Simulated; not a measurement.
The input, for the program:

```yaml
crystal:
  periodic: [false, false, false]
  atoms:
    - {symbol: Al, position_ang: [0.000000, -0.017867, 0.695889]}
    - {symbol: N, position_ang: [0.000000, 0.134894, -1.206960]}
    - {symbol: H, position_ang: [0.000000, -1.396260, -1.855910]}
basis:
  gaussian: {orbitals: 6-31G}
magnetization: {spin_polarized: false, initial_magnetization: 3}
correlation: {method: ccsd(t), electrons: all}
scf: {lower_state_search: off}
output: {forces: true}
```

```sh
$ dft run in.yaml --threads 1 --pin off --events-out ev --progress --plain --max-ram 2393MiB
```

Q: One thing in this input was set wrong on purpose, beside settings that are merely unusual. What is the gravest fault, and what does the program do?

A: A method name that the input doesn't accept. How the run ends: refused.
```
Error: YAML parse error: error: line 10 column 23: unknown variant `ccsd(t)`, expected one of mp2, rpa, ccsd, ccsd_t, bccd, bccd_t, ccsdt, ccsdt_q, ccsdt_q_b, ccsdtq, fci, sc_nevpt2, fic_nevpt4_sd, fic_mrcisd_q, fic_mrcisd_q_relaxed
  --> <input>:10:23
   |
 8 |   gaussian: {orbitals: 6-31G}
 9 | magnetization: {spin_polarized: false, initial_magnetization: 3}
10 | correlation: {method: ccsd(t), electrons: all}
   |                       ^ unknown variant `ccsd(t)`, expected one of mp2, rpa, ccsd, ccsd_t, bccd, bccd_t, ccsdt, ccsdt_q, ccsdt_q_b, ccsdtq, fci, sc_nevpt2, fic_nevpt4_sd, fic_mrcisd_q, fic_mrcisd_q_relaxed
11 | scf: {lower_state_search: off}
12 | output: {forces: true}
   |
```

Time and hardware: the CCSD(T)/6-31G run behind this (3 atoms in its input) lasted 0.03 s of wall time on one thread of Arm Neoverse V2. The host was shared with other jobs. The program was a development build.
